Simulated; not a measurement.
# doublet NaLi+ at 6 levels

Aim: a comparison of 6 runs (U-wB97M-V/STO-3G, UCAM-B3LYP/STO-3G, UPBE/STO-3G, UPBE0/STO-3G, UCCSDT(Q)/STO-3G, UCCSDTQ/STO-3G) of doublet NaLi+. 

Program for the calculation: unnamed code.

24 further runs of the same task are left out: 24 set aside as unsound or not needed.

## (1) The system as given

NaLi+: 2 atoms, total charge +1, spin state doublet. SMILES of the parent species: `[Li][Na]`. The bond length is the one measured for the parent species. That shape belongs to the parent species and isn't relaxed for this state.

Bond lengths: Li1–Na2 2.810 Å.

## (2) A single-point energy at U-wB97M-V/STO-3G (run 1)

Input file in.yaml:

```yaml
basis:
  gaussian:
    orbitals: STO-3G
crystal:
  periodic: [false, false, false]
  atoms:
    - symbol: Li
      position_ang: [0.000000, 0.000000, 0.000000]
    - symbol: Na
      position_ang: [0.000000, 0.000000, 2.810000]
accuracy: high
total_charge: 1
hamiltonian:
  xc: {name: wB97M-V}
magnetization:
  spin_polarized: true
  initial_magnetization: 1
```

Launch:

```console
dft run in.yaml --threads 1 --pin off --max-ram 2610MiB --events-out events.jsonl --progress --plain --runs-dir runs
```

Output:

```text
Warning: RAYON_NUM_THREADS=1 ignored (pool sized by the plan → 1); use --threads N
Functional definition: wB97M-V
  name "wB97M-V"
  parameter omega = 0.3/bohr
  parameter cx = 0.15
  parameter cx01 = 1.007
  parameter cx10 = 0.259
  parameter css00 = 0.443
  parameter css04 = -1.437
  parameter css10 = -4.535
  parameter css20 = -3.390
  parameter css43 = 4.278
  parameter cos00 = 1.000
  parameter cos10 = 1.358
  parameter cos20 = 2.924
  parameter cos21 = -8.812
  parameter cos60 = -1.390
  parameter cos61 = 9.142
  parameter b = 6.0
  parameter c = 0.01
  gx(w, u) = 1 - cx + cx01*u + cx10*w
  gss(w, u) = css00 + css04*u^4 + css10*w + css20*w^2 + css43*w^4*u^3
  gos(w, u) = cos00 + cos10*w + (cos20 + cos21*u)*w^2 + (cos60 + cos61*u)*w^6
  exchange = spin_sum(e_x_unif_sr(omega)*gx(b97_w, b97_u_x)) + cx*exact_x_sr(omega) + exact_x_lr(omega)
  correlation = spin_sum(e_c_pw_mod_same_spin*gss(b97_w, b97_u_same))
      + integral(e_c_pw_mod_opposite_spin*gos(b97_w_opposite, b97_u_opposite)) + vv10(b, c)
218 factors; integrals over basis functions are off by at most 3.1e-9 eV
134 factors; integrals over basis functions are off by at most 1.3e-9 eV
mean field evaluation 1: about -4559.1457 eV, gradient 3.8e0 eV
mean field evaluation 2: about -4559.2799 eV, gradient 1.7e0 eV
mean field evaluation 4: about -4559.3067 eV, gradient 5.1e-1 eV
mean field evaluation 8: about -4559.3232 eV, gradient 2.4e-2 eV
mean field evaluation 16: about -4559.3232 eV, gradient 1.0e-6 eV
mean field -4559.32321986 eV, -167.5520379097 hartree, gradient 7.8e-8 eV, S^2 0.750005; 0 other end points of the search recorded, 0 dependent functions left out
reference -4559.32322280 eV, -167.5520380175 hartree; 7, 6 occupied and 7, 8 virtual orbitals, 218 factors
Total energy: -4559.32322280 eV, -167.5520380175 hartree
```

It took 23 s on 1 thread of Arm Neoverse V1, shared host; peak memory 0.59 GiB.

## (3) A single-point energy at UCAM-B3LYP/STO-3G (run 2)

Input file input.yaml:

```yaml
crystal:
  periodic: [false, false, false]
  atoms:
    - {symbol: Li, position_ang: [0.000000, 0.000000, 0.000000]}
    - {symbol: Na, position_ang: [0.000000, 0.000000, 2.810000]}
basis:
  gaussian: {orbitals: STO-3G}
total_charge: 1
magnetization: {spin_polarized: true, initial_magnetization: 1}
hamiltonian: {xc: {name: CAM-B3LYP}}
accuracy: high
```

Launch:

```console
dft run input.yaml --threads 1 --pin off --max-ram 2610MiB --events-out events.jsonl --progress --plain --runs-dir runs
```

Output:

```text
Warning: RAYON_NUM_THREADS=1 ignored (pool sized by the plan → 1); use --threads N
Functional definition: CAM-B3LYP
  name "CAM-B3LYP"
  parameter alpha = 0.19
  parameter beta = 0.46
  parameter omega = 0.33/bohr
  parameter ac = 0.81
  exchange = (1 - alpha - beta)*b88_x + beta*b88_x_sr(omega) + alpha*exact_x + beta*exact_x_lr(omega)
  correlation = (1 - ac)*vwn5_c + ac*lyp_c
218 factors; integrals over basis functions are off by at most 3.1e-9 eV
140 factors; integrals over basis functions are off by at most 1.7e-9 eV
mean field evaluation 1: about -4557.7143 eV, gradient 3.9e0 eV
mean field evaluation 2: about -4557.8792 eV, gradient 2.1e0 eV
mean field evaluation 4: about -4557.9139 eV, gradient 5.3e-1 eV
mean field evaluation 8: about -4557.9342 eV, gradient 1.5e-2 eV
mean field evaluation 16: about -4557.9342 eV, gradient 3.2e-7 eV
mean field -4557.93417557 eV, -167.5009914735 hartree, gradient 1.6e-8 eV, S^2 0.750010; 0 other end points of the search recorded, 0 dependent functions left out
reference -4557.93418986 eV, -167.5009919987 hartree; 7, 6 occupied and 7, 8 virtual orbitals, 218 factors
Total energy: -4557.93418986 eV, -167.5009919987 hartree
```

Wall time 2.1 s (1 thread of Arm Neoverse V1, shared host); peak memory 0.14 GiB.

Runs 3 to 4 aren't shown in full; the table further down has their settings and results.

## (4) The energy at UCCSDT(Q)/STO-3G (run 5)

Input file job.yaml:

```yaml
crystal:
  periodic: [false, false, false]
  atoms:
    - {symbol: Li, position_ang: [0.000000, 0.000000, 0.000000]}
    - {symbol: Na, position_ang: [0.000000, 0.000000, 2.810000]}
basis:
  gaussian: {orbitals: STO-3G}
total_charge: 1
magnetization: {spin_polarized: true, initial_magnetization: 1}
correlation: {method: ccsdt_q, frozen_orbitals: {Li: 0, Na: 1}}
accuracy: high
scf: {omitted_lower_state_checks: [cluster_reference, increment]}
```

Launch:

```console
dft run job.yaml --threads 1 --pin off --max-ram 2610MiB --events-out events.jsonl --progress --plain --runs-dir runs
```

Output:

```text
Warning: RAYON_NUM_THREADS=1 ignored (pool sized by the plan → 1); use --threads N
Functional definition: HF
  name "HF"
  exchange = exact_x
  correlation = 0
these checks for a lower state are left out or cut short: cluster_reference, increment
218 factors; integrals over basis functions are off by at most 3.1e-9 eV
mean field evaluation 1: about -4547.3157 eV, gradient 3.5e0 eV
mean field evaluation 2: about -4547.3224 eV, gradient 3.6e0 eV
mean field evaluation 4: about -4547.6179 eV, gradient 7.3e-1 eV
mean field evaluation 8: about -4547.6520 eV, gradient 1.1e-2 eV
mean field -4547.65202069 eV, -167.1231292512 hartree, gradient 9.4e-9 eV, S^2 0.750018; 0 other end points of the search recorded, 0 dependent functions left out
1 core orbitals not correlated: weight in the atoms' cores, before any rotation towards them, 1.000 or more for the frozen orbitals, at most 0.000 for the correlated occupied ones
reference -4547.65202069 eV, -167.1231292512 hartree; 6, 5 occupied and 7, 8 virtual orbitals, 218 factors
second order -1.07967512 eV of doubles, -0.00000000 eV of singles
cycle   1  -1.07895950 eV  change    7.2e-4 eV  update   2.8e-2
cycle   2  -1.14432904 eV  change   -6.5e-2 eV  update   8.0e-3
cycle   3  -1.15768671 eV  change   -1.3e-2 eV  update   2.0e-3
cycle   4  -1.15762536 eV  change    6.1e-5 eV  update   5.5e-4
cycle   5  -1.15756914 eV  change    5.6e-5 eV  update   1.9e-4
cycle   6  -1.15755823 eV  change    1.1e-5 eV  update   1.0e-4
cycle   7  -1.15758799 eV  change   -3.0e-5 eV  update   1.4e-5
cycle   8  -1.15759481 eV  change   -6.8e-6 eV  update   4.1e-6
cycle   9  -1.15759304 eV  change    1.8e-6 eV  update   1.2e-6
cycle  10  -1.15759239 eV  change    6.5e-7 eV  update   2.6e-7
cycle  11  -1.15759233 eV  change    5.4e-8 eV  update   7.8e-8
cycle  12  -1.15759234 eV  change   -3.4e-9 eV  update   2.7e-8
cycle  13  -1.15759232 eV  change    1.5e-8 eV  update   8.4e-9
cycle  14  -1.15759232 eV  change    1.3e-9 eV  update   8.1e-9
cycle  15  -1.15759232 eV  change    2.3e-9 eV  update   2.2e-9
cycle  16  -1.15759232 eV  change   2.8e-10 eV  update  6.6e-10
perturbative correction 0.00400334 eV, 0.0001471202 hartree
Total energy: -4548.80560967 eV, -167.1655228641 hartree
Checks for a lower state left out: cluster_reference, increment
```

It took 3.6 s on 1 thread of Arm Neoverse V1, shared host; peak memory 0.12 GiB.

## (5) The energy at UCCSDTQ/STO-3G (run 6)

Input file molecule.yaml:

```yaml
crystal:
  periodic: [false, false, false]
  atoms:
    - {symbol: Li, position_ang: [0.000000, 0.000000, 0.000000]}
    - {symbol: Na, position_ang: [0.000000, 0.000000, 2.810000]}
basis:
  gaussian:
    orbitals: STO-3G
correlation:
  method: ccsdtq
  frozen_orbitals: {Li: 0, Na: 1}
total_charge: 1
scf:
  omitted_lower_state_checks: [cluster_reference, increment]
accuracy: high
magnetization:
  spin_polarized: true
  initial_magnetization: 1
```

Launch:

```console
dft run molecule.yaml --threads 1 --pin off --max-ram 2610MiB --events-out events.jsonl --progress --plain --runs-dir runs
```

Output:

```text
Warning: RAYON_NUM_THREADS=1 ignored (pool sized by the plan → 1); use --threads N
[... 4 set-up lines as earlier in the session ...]
these checks for a lower state are left out or cut short: cluster_reference, increment
218 factors; integrals over basis functions are off by at most 3.1e-9 eV
mean field evaluation 1: about -4547.3157 eV, gradient 3.5e0 eV
mean field evaluation 2: about -4547.3224 eV, gradient 3.6e0 eV
mean field evaluation 4: about -4547.6179 eV, gradient 7.3e-1 eV
mean field evaluation 8: about -4547.6520 eV, gradient 1.1e-2 eV
mean field -4547.65202069 eV, -167.1231292512 hartree, gradient 9.4e-9 eV, S^2 0.750018; 0 other end points of the search recorded, 0 dependent functions left out
1 core orbitals not correlated: weight in the atoms' cores, before any rotation towards them, 1.000 or more for the frozen orbitals, at most 0.000 for the correlated occupied ones
reference -4547.65202069 eV, -167.1231292512 hartree; 6, 5 occupied and 7, 8 virtual orbitals, 218 factors
second order -1.07967512 eV of doubles, -0.00000000 eV of singles
cycle   1  -1.07895950 eV  change    7.2e-4 eV  update   2.8e-2
cycle   2  -1.14367368 eV  change   -6.5e-2 eV  update   8.4e-3
cycle   3  -1.15148543 eV  change   -7.8e-3 eV  update   2.3e-3
cycle   4  -1.15493409 eV  change   -3.4e-3 eV  update   7.9e-4
cycle   5  -1.15401152 eV  change    9.2e-4 eV  update   2.9e-4
cycle   6  -1.15344344 eV  change    5.7e-4 eV  update   1.3e-4
cycle   7  -1.15381808 eV  change   -3.7e-4 eV  update   7.5e-5
cycle   8  -1.15387513 eV  change   -5.7e-5 eV  update   1.1e-5
cycle   9  -1.15386857 eV  change    6.6e-6 eV  update   3.3e-6
cycle  10  -1.15386735 eV  change    1.2e-6 eV  update   6.2e-7
cycle  11  -1.15386666 eV  change    7.0e-7 eV  update   2.8e-7
cycle  12  -1.15386614 eV  change    5.2e-7 eV  update   1.5e-7
cycle  13  -1.15386612 eV  change    2.2e-8 eV  update   6.0e-8
cycle  14  -1.15386613 eV  change   -1.5e-8 eV  update   1.8e-8
cycle  15  -1.15386613 eV  change  -2.1e-11 eV  update   7.8e-9
cycle  16  -1.15386613 eV  change    2.2e-9 eV  update   2.4e-9
cycle  17  -1.15386613 eV  change  -6.7e-10 eV  update  8.0e-10
Total energy: -4548.80588682 eV, -167.1655330494 hartree
Checks for a lower state left out: cluster_reference, increment
```

Run time: 52 s. Hardware: 1 thread of Arm Neoverse V1, shared host; peak memory 0.77 GiB.

## (6) Overview of the runs

```tsv
run	level	frozen core orbitals	energy (Eh)	⟨S²⟩	wall time
1	U-wB97M-V/STO-3G	–	-167.552038	0.750	23 s
2	UCAM-B3LYP/STO-3G	–	-167.500992	0.750	2.1 s
3	UPBE/STO-3G	–	-167.391222	0.750	1.4 s
4	UPBE0/STO-3G	–	-167.431469	0.750	1.7 s
5	UCCSDT(Q)/STO-3G	1	-167.165523	0.750	3.6 s
6	UCCSDTQ/STO-3G	1	-167.165533	0.750	52 s
```

## (7) Outcome

```
                                         quantity          value
                              run 6: total energy  -167.16553 Eh
run 6: correlation energy (1 core orbital frozen)      -42.4 mEh
         run 6: ⟨S²⟩ of the reference determinant          0.750
                             run 6: T1 diagnostic          0.005
```

In words: Totals of different functionals can't be ranked against each other. In runs 1, 2, 3, 4, 5, 6 the basis is minimal, so the values are rough. All runs together took 84 s, the longest 52 s.
